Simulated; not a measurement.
Input file:

```yaml
crystal:
  periodic: [false, false, false]
  atoms:
    - {symbol: Cl, position_ang: [-0.859981, 0.000000, 0.000000]}
    - {symbol: H, position_ang: [0.699019, 0.000000, 0.000000]}
    - {symbol: B, position_ang: [2.242019, 0.000000, 0.000000]}
    - {symbol: H, position_ang: [2.751092, 0.000000, 1.077008]}
    - {symbol: H, position_ang: [2.751092, 0.000000, -1.077008]}
basis:
  gaussian: {orbitals: cc-pVDZ}
magnetization: {spin_polarized: true, initial_magnetization: 1}
hamiltonian: {xc: {name: B3LYP}}
```

```sh
$ dft run in.yaml --threads 1 --pin off --events-out ev --progress --plain --max-ram 2393MiB
```

Output:

```
456 factors; integrals over basis functions are off by at most 1.7e-3 eV
mean field evaluation 1: about -13245.1814 eV, gradient 7.7e0 eV
mean field evaluation 2: about -13245.4155 eV, gradient 5.8e0 eV
mean field evaluation 4: about -13245.5946 eV, gradient 4.9e-1 eV
mean field evaluation 8: about -13245.6543 eV, gradient 2.3e-2 eV
mean field evaluation 16: about -13245.6543 eV, gradient 1.6e-5 eV
mean field -13245.65432350 eV, -486.7688181616 hartree, gradient 1.6e-5 eV, S^2 0.755102; 0 other end points of the search recorded, 0 dependent functions left out
reference -13245.65452625 eV, -486.7688256127 hartree; 13, 12 occupied and 34, 35 virtual orbitals, 456 factors
Total energy: -13245.65452625 eV, -486.7688256127 hartree
```

Ran on 1 thread of Intel Xeon Platinum 8375C, shared host: 1.4 s wall, 0.17 GiB peak host memory.
